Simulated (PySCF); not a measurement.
Gas-phase reaction: 2 CH₂Cl + 5 t-C₂H₂Cl₂ ⇌ 2 C₃H₇ (n-propyl) + 3 C₂Cl₄

Computed with PySCF and rigid-rotor harmonic-oscillator thermochemistry at 1 bar. † marks an energy on the PBE0/def2-TZVP geometry and frequencies; other levels use their own. MP2 and CCSD(T) freeze the core. 6-31G* has spherical d functions here. Open shells (unrestricted): CH₂Cl (multiplicity 2), C₃H₇ (n-propyl) (multiplicity 2); the rest are closed-shell singlets. B3LYP is the form with VWN-RPA correlation. No R ln 2 is added for the mirror-image form of C₃H₇ (n-propyl). CH₂Cl: computed as isolated molecules; such fragments, hydroxides, amides, oligomers or adducts are transient or little studied in the gas. MP2 isn't extrapolated to the basis-set limit; its ΔH°(298 K) is -169.7 kJ in def2-SVP and -144.6 kJ in def2-TZVPP. CCSD(T) isn't extrapolated to the basis-set limit. The harmonic model lacks anharmonicity and excited electronic states, which grow with temperature; levels with a mode under 35 cm⁻¹ are left out. Internal rotation in C₃H₇ (n-propyl) is treated as a harmonic vibration of one conformer, which makes the entropy rough. Soft modes under 120 cm⁻¹ make the harmonic entropy rough for C₂Cl₄. Warning, point group unlike the PBE0 one: CH₂Cl (B3LYP/6-31G*, HF/6-31G*).

```csv
level,"ΔE electronic, kJ","ΔH°(298 K), kJ","ΔS°(298 K), J/K","ΔG°(1000 K), kJ"
B3LYP/6-31G*,-61,-46,-367,313
B3LYP/def2-TZVP†,-45,-30,-345,307
BLYP/def2-TZVP†,-18,-3,-345,334
CCSD(T)/def2-SVP†,-132,-116,-345,220
HF/6-31G*,0,12,-361,363
HF/def2-TZVP†,11,26,-345,363
MP2/def2-SVP†,-185,-170,-345,167
PBE/def2-TZVP†,-109,-94,-345,243
PBE0/def2-QZVP†,-115,-100,-345,237
PBE0/def2-TZVP,-120,-105,-345,231
ωB97M-V/def2-TZVP†,-119,-104,-345,232
```
ΔH° is lowest at MP2/def2-SVP† and highest at HF/def2-TZVP†. No reference value is set beside these.
